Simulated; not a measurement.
in.yaml

```yaml
crystal:
  periodic: [false, false, false]
  atoms:
    - {symbol: N, position_ang: [0.000000, 0.000000, 0.000000]}
    - {symbol: O, position_ang: [0.000000, 0.000000, 0.917000]}
basis:
  gaussian: {orbitals: 6-31G}
magnetization: {spin_polarized: false, initial_magnetization: 1}
correlation: {method: sc_nevpt2, electrons: outside_noble_gas, active_space: {window: {electrons: 3, orbitals: 3}, states: [{multiplicity: 2, irrep: 12, weights: [1]}]}}
```

```sh
$ dft run in.yaml --threads 1 --pin off --events-out ev --progress --plain --max-ram 2393MiB
```

Q: How does this run end?

A: Stopped by an error. The input was made wrong on purpose (irrep not in the group), so the run isn't a sound calculation of what was asked.
```
336 factors; integrals over basis functions are off by at most 2.6e-8 eV
mean field evaluation 1: about -3508.7483 eV, gradient 1.2e1 eV
mean field evaluation 2: about -3508.7922 eV, gradient 1.2e1 eV
mean field evaluation 4: about -3509.1186 eV, gradient 1.9e0 eV
mean field evaluation 8: about -3509.1245 eV, gradient 3.3e-4 eV
mean field evaluation 16: about -3509.1245 eV, gradient 1.8e-5 eV
mean field -3509.12446076 eV, -128.9579453630 hartree, gradient 4.7e-6 eV, S^2 0.750000; 2 other end points of the search recorded, 0 dependent functions left out
reference -3509.12446076 eV, -128.9579453630 hartree; 8, 7 occupied and 10, 11 virtual orbitals, 336 factors
Error: the irrep 12 is not accepted for these orbitals, which take A1, B1, B2, A2, or 1 to 4
```

Timing: the run behind this (2 atoms in its input) lasted 0.09 s of wall time on one thread of Arm Neoverse V2. The host was shared, so the time is rough. The program was a development build.
